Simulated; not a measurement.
# How far each method lies from UCCSDT(Q) for H₂Si–SiH, doublet

Geometry: displaced at random from a stationary point.

```xyz
5

Si    0.0022    0.0308    1.0976
Si    0.0014   -0.0857   -1.1929
H     0.0493    1.2671    1.9399
H    -0.0534   -1.1924    1.9537
H    -0.0958    1.4546   -1.2381
```

Basis cc-pVDZ. Correlated methods freeze the noble-gas cores, which leaves 11 electrons in 41 orbitals. R marks a restricted (for open shells ROHF) determinant, U an unrestricted one.

Full CI isn't at hand for all of this; UCCSDT(Q) serves as the reference, and is uncertain by about the last step of the cluster series. The frozen core follows each run's orbitals, which can shift R against U totals by a few meV.

For open shells CISD is restricted-active-space CI with the open shells as a complete middle space.

- UHF ⟨S²⟩: 0.840
- T1 diagnostic (RCCSD): 0.0198
- largest doubles amplitude (RCCSD): 0.059
- T1 diagnostic (UCCSD): 0.0399

```csv
level,E − E(UCCSDT(Q)) (mEh),share of correlation (%),wall time
RHF,225.79,0.00,–
UHF,222.57,1.42,–
RMP2,51.12,77.36,–
UMP2,53.58,76.27,–
CISD,28.31,87.46,2.9 s
RCCSD,8.81,96.10,–
UCCSD,8.77,96.11,–
RCCSD(T),1.89,99.16,6.5 s
UCCSD(T),1.96,99.13,10 s
BCCD(T),1.85,99.18,3.6 s
RCCSDT,0.41,99.82,–
UCCSDT,0.40,99.82,–
RCCSDT(Q),0.01,99.99,82 s
```

The correlation energy at UCCSDT(Q), counted from RHF, is -6.144 eV. That run took 87 s on 1 thread of Arm Neoverse V1, shared host.

Times hold each run's SCF and search for its determinant on a shared host, so for small cases they say little of a method's own cost; they ran on 1 thread of Arm Neoverse V1.
